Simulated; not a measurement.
Loss of CH4: SiH2(CH3)(OH) → SiH2O + CH4

Species: SiH2(CH3)(OH), singlet; SiH2O (oxosilane) `O=[SiH2]`, singlet; CH4 (methane) `C`, singlet. 

Shapes, held fixed at every level: PBE0-D4/def2-TZVP. Flexible molecules stand in one conformer, not always the lowest. Programs: an electronic-structure code. The zero-point and thermal change to 298 K, harmonic and unscaled (PBE0-D4/def2-TZVP), is -7.2 kJ/mol.

| level | kind | ΔH(298 K) (kJ/mol) | less CCSD(T)/CBS estimate | core time (sum over the molecules) |
| --- | --- | --- | --- | --- |
| SPW92/def2-TZVPP | LDA | +202.1 | +22.6 | 5.3 s |
| B3LYP-D4/def2-TZVPP | global hybrid | +168.4 | -11.1 | 14 s |
| wB97M-V/def2-TZVPP | range-separated hybrid | +183.0 | +3.5 | 25 s |
| wB97X-V/def2-TZVPP | range-separated hybrid | +187.4 | +7.9 | 21 s |
| B2PLYP/def2-TZVPP | double hybrid | +162.6 | -16.9 | 13 s |
| MP2/def2-SVP | perturbation theory | +166.7 | -12.8 | – |
| CCSD/def2-SVP | coupled cluster or CI | +173.6 | -5.9 | – |
| CCSD(T)/CBS estimate | coupled cluster or CI | +179.5 | 0.0 | 3.4 min |

The highest level, CCSD(T)/CBS estimate, gives ΔH(298 K) = +179.5 kJ/mol; the levels span +162.6 to +202.1. The column of differences is taken from that level and isn't an error. No measured value is set beside it here. The CBS estimate extrapolates MP2 from def2-TZVPP and def2-QZVPP and adds CCSD(T) − MP2 in the triple-zeta set, cores frozen. Core time is wall time times threads, on shared x86 and Arm servers, and rough.

Time and hardware: 21 of the runs behind this (inputs of 4 to 9 atoms) needed 0.2 s to 2.1 min of wall time each (median 1.7 s), on 2 threads (processor not recorded). Of these: CCSD(T)/def2-SVP single point (3 runs), 0.2 to 4.7 s each; PBE0-D4/def2-TZVP vibrational analysis (3 runs), 1.7 s to 2.1 min each. The times give a sense of scale, and aren't a controlled comparison. The program was a development build.
